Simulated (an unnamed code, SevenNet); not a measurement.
For a hypothetical TlSe crystal (I4/mcm, No. 140) with Tl on the 8h sites and Se on 4a and 4b, the reverse of real TlSe, the machine-learned potential SevenNet-0 (trained on PBE and PBE+U data) gives:

| Property | Value |
|---|---|
| equilibrium lattice constant a | 9.236 Å |
| c axis length | 5.739 Å |

Problem. What does PBE (unnamed code, PAW) give for the same quantities?

Solution. 
- lattice constant a: 9.464 Å (goes up by 2.5 %)
- lattice parameter c: 5.694 Å (drops by 0.8 %)

Changes are worked out from the printed values.

Unless a cell is named, each level is at its own relaxed cell (SevenNet-0 30.60, PBE 31.88 Å³/atom).

Levels without +SOC leave out spin–orbit coupling, which shifts energies and cells of such heavy elements.

Caveats: with Tl and Se on each other's sites, these cells can't be compared with the measured cell of real TlSe. The unnamed code's density-functional and Hartree–Fock values are scalar-relativistic unless marked +SOC, with PAW data made under PBE.
